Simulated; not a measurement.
# Ligand exchange: H2 + C4H9NO → NH3 + C4H8O

Gas-phase species: H2 (hydrogen), singlet; C4H9NO (butyramide) `CCCC(N)=O`, singlet; NH3 (ammonia) `N`, singlet; C4H8O (butyraldehyde) `CCCC=O`, singlet. The partners trade H for NH2: H–H and C–NH2 bonds give way to H–NH2 and C–H.

Shapes, held fixed at every level: PBE0-D4/def2-TZVP. Flexible molecules stand in one conformer, not always the lowest. Programs: an electronic-structure code. Electronic energies: no zero-point or thermal term.

```
               level                    kind  ΔE (kJ/mol)  less CCSD(T)/CBS estimate
r2SCAN-D4/def2-TZVPP                meta-GGA        +24.0                      +16.6
 B3LYP-D4/def2-TZVPP           global hybrid        +15.8                       +8.4
  wB97M-V/def2-TZVPP  range-separated hybrid        +14.1                       +6.7
  wB97X-V/def2-TZVPP  range-separated hybrid        +16.2                       +8.8
   B2PLYP/def2-TZVPP           double hybrid        +10.9                       +3.5
  CCSD(T)/def2-TZVPP   coupled cluster or CI         +7.1                       -0.3
CCSD(T)/CBS estimate   coupled cluster or CI         +7.4                        0.0
```

The highest level, CCSD(T)/CBS estimate, gives ΔE = +7.4 kJ/mol; the levels span +7.1 to +24.0. The column of differences is taken from that level and isn't an error. No measured value is set beside it here. The CBS estimate extrapolates MP2 from def2-TZVPP and def2-QZVPP and adds CCSD(T) − MP2 in the triple-zeta set, cores frozen; for H2 it overshoots the exact energy by about 1 mEh.

Cost: 32 timed runs behind this (inputs of 2 to 15 atoms) took 0.1 s to 3.9 min of wall time each (median 3 s), on 1 to 4 threads of various AMD EPYC and Intel Xeon processors (where recorded), plus one NVIDIA H100 GPU for 8 of the runs. Some hosts and some GPUs were shared, so the times are rough. The program was a development build.
